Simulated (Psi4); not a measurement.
**SiH2O2 (SMILES O[Si]O): PBE/def2-SVP (density fitting with def2-universal-jkfit, sweep point 3)**

What is the vertical electron affinity of SiH2O2 at PBE/def2-SVP (density fitting with def2-universal-jkfit, sweep point 3)? 

Program for the calculation: Psi4 1.11.

### Step 1. The structure to begin with

SiH2O2 has 5 atoms, charge 0, and is taken as a singlet. As SMILES, `O[Si]O`. The coordinates come from a PBE0-D4/def2-TZVP relaxation. This is one conformer, not always the lowest.

Bond lengths: O1–Si2 1.642 Å, Si2–O3 1.663 Å, O1–H4 0.964 Å, O3–H5 0.960 Å. Angles: O1–Si2–O3 99.4°, Si2–O1–H4 117.5°, Si2–O3–H5 116.1°.

### Step 2. The energy at PBE/def2-SVP (density fitting with def2-universal-jkfit, sweep point 3)

job.py reads:

```python
import psi4

psi4.set_memory(1600000000)
psi4.set_num_threads(1)
psi4.core.set_output_file('run.log', False)

geom = psi4.geometry("""
0 1
O     -1.443200    -0.105600    -0.275000
Si    -0.212000    -0.791300     0.567700
O      1.036000     0.187500     0.068600
H     -1.231900     0.648900    -0.836100
H      1.901100    -0.013100     0.433400
symmetry c1
""")

psi4.set_options({
    'puream': True,
    'scf_type': 'df',
    'dft_radial_points': 99,
    'dft_spherical_points': 590,
    'df_basis_scf': 'def2-universal-jkfit',
})

e = psi4.energy("pbe/def2-SVP")
print(f'pbe/def2-SVP energy: {e:.10f} Eh')
```

On the command line:

```bash
$ python job.py
```

run.log:

```text
[...]
  Running in c1 symmetry.
[...]
  Nuclear repulsion =  103.646253627355790
[...]
  Multiplicity = 1
[...]
  Nalpha       = 16
  Nbeta        = 16
[...]
    Number of basis functions: 56
[...]
   @DF-RKS iter   1:  -440.32001939937811   -8.45834e-02   1.73570e-02 DIIS/ADIIS
[...]
   @DF-RKS iter   9:  -440.68067888988111   -2.18120e-08   6.02748e-07 DIIS
[...]
    Orbital Energies [Eh]
    ---------------------
    Doubly Occupied:
       1A    -65.420531     2A    -18.766059     3A    -18.760506
       4A     -5.070548     5A     -3.487944     6A     -3.485735
       7A     -3.481231     8A     -0.919049     9A     -0.892346
      10A     -0.508824    11A     -0.467339    12A     -0.343997
      13A     -0.320417    14A     -0.305983    15A     -0.277497
      16A     -0.210492
[...]
  @DF-RKS Final Energy:  -440.68067888988111
   => Energetics <=
    Nuclear Repulsion Energy =            103.6462536273557902
    One-Electron Energy =                -815.8033025249177399
    Two-Electron Energy =                 310.0355849422366532
    DFT Exchange-Correlation Energy =     -38.5592149345558397
    Empirical Dispersion Energy =           0.0000000000000000
    VV10 Nonlocal Energy =                  0.0000000000000000
    Total Energy =                       -440.6806788898811078
[...]
 Multipole Moments:
 ------------------------------------------------------------------------------------
     Multipole            Electronic (a.u.)      Nuclear  (a.u.)        Total (a.u.)
 ------------------------------------------------------------------------------------
 L = 1.  Multiply by 2.5417464519 to convert [e a0] to [Debye]
 Dipole X            :         -0.2956660            0.9827718            0.6871057
 Dipole Y            :         -0.8280090            1.2000747            0.3720657
 Dipole Z            :          0.6002971           -0.7406014           -0.1403043
 Magnitude           :                                                    0.7938718
[...]
```

Standard output:

```text
pbe/def2-SVP energy: -440.6806788899 Eh
```

It took 13 s on 1 thread of Intel Xeon at 2.50GHz (Skylake/Cascade Lake), shared host; peak memory 0.61 GiB.

### Step 3. The doublet anion

job.py reads:

```python
import psi4

psi4.set_memory(1600000000)
psi4.set_num_threads(1)
psi4.core.set_output_file('psi4.out', False)

geom = psi4.geometry("""
-1 2
O     -1.443200    -0.105600    -0.275000
Si    -0.212000    -0.791300     0.567700
O      1.036000     0.187500     0.068600
H     -1.231900     0.648900    -0.836100
H      1.901100    -0.013100     0.433400
symmetry c1
""")

psi4.set_options({
    'basis': 'def2-SVP',
    'reference': 'uks',
    'puream': True,
    'scf_type': 'df',
    'dft_radial_points': 99,
    'dft_spherical_points': 590,
    'df_basis_scf': 'def2-universal-jkfit',
    'maxiter': 100,
})

E = psi4.energy("pbe")
print(f'pbe energy: {E:.10f} Eh')
```

On the command line:

```bash
$ python job.py
```

psi4.out:

```text
[...]
  Running in c1 symmetry.
[...]
  Nuclear repulsion =  103.646253627355790
[...]
  Multiplicity = 2
[...]
  Nalpha       = 17
  Nbeta        = 16
[...]
    Number of basis functions: 56
[...]
   @DF-UKS iter   1:  -440.17109115079410    6.43449e-02   1.87547e-02 DIIS/ADIIS
[...]
   @DF-UKS iter  10:  -440.62445369476859   -7.76851e-09   5.86501e-07 DIIS
[...]
   @S^2 Observed:                7.535813966E-01
[...]
    Orbital Energies [Eh]
    ---------------------
    Alpha Occupied:
       1A    -65.134938     2A    -18.513257     3A    -18.506465
       4A     -4.785136     5A     -3.201995     6A     -3.199217
       7A     -3.198010     8A     -0.672431     9A     -0.647375
      10A     -0.263110    11A     -0.225067    12A     -0.101396
      13A     -0.075555    14A     -0.065581    15A     -0.032597
      16A      0.036388    17A      0.174163
    Alpha Virtual:
      18A      0.219509    19A      0.231657    20A      0.295707
      21A      0.323449    22A      0.411693    23A      0.601849
      24A      0.614420    25A      0.663946    26A      0.711034
[...]
  @DF-UKS Final Energy:  -440.62445369476859
   => Energetics <=
    Nuclear Repulsion Energy =            103.6462536273557902
    One-Electron Energy =                -824.0115168541537969
    Two-Electron Energy =                 318.5877177901272717
    DFT Exchange-Correlation Energy =     -38.8469082580978977
    Empirical Dispersion Energy =           0.0000000000000000
    VV10 Nonlocal Energy =                  0.0000000000000000
    Total Energy =                       -440.6244536947685901
[...]
 Multipole Moments:
 ------------------------------------------------------------------------------------
     Multipole            Electronic (a.u.)      Nuclear  (a.u.)        Total (a.u.)
 ------------------------------------------------------------------------------------
 L = 1.  Multiply by 2.5417464519 to convert [e a0] to [Debye]
 Dipole X            :         -0.3481231            0.9827718            0.6346487
 Dipole Y            :         -0.1519717            1.2000747            1.0481031
 Dipole Z            :          0.0416089           -0.7406014           -0.6989926
 Magnitude           :                                                    1.4106344
[...]
```

On the terminal:

```text
pbe energy: -440.6244536948 Eh
```

It took 20 s on 1 thread of Intel Xeon at 2.50GHz (Skylake/Cascade Lake), shared host; peak memory 0.61 GiB.

### Step 4. Summary of results

At PBE/def2-SVP (density fitting with def2-universal-jkfit, sweep point 3):

| quantity | value |
| --- | --- |
| singlet SiH2O2: total energy | -440.68068 Eh |
| singlet SiH2O2: dipole moment | 2.02 D |
| singlet SiH2O2: HOMO energy | -5.73 eV |
| singlet SiH2O2: LUMO energy | -1.63 eV |
| singlet SiH2O2: HOMO–LUMO gap | 4.10 eV |
| doublet anion: total energy | -440.62445 Eh |
| doublet anion: HOMO energy (highest over α and β) | 4.74 eV |
| doublet anion: LUMO energy (lowest over α and β) | 5.97 eV |
| doublet anion: ⟨S²⟩ | 0.754 |
| vertical electron affinity (to the doublet anion) | -1.530 eV |

What this shows: The anion lies 1.53 eV (148 kJ/mol) above the neutral: the electron isn't bound at this level, and such a value depends on the basis. Without diffuse functions anions come out too high. The HOMO (doublet anion) lies at positive energy, 4.74 eV, as semi-local functionals often give for anions; only total energies tell whether the electron is bound.
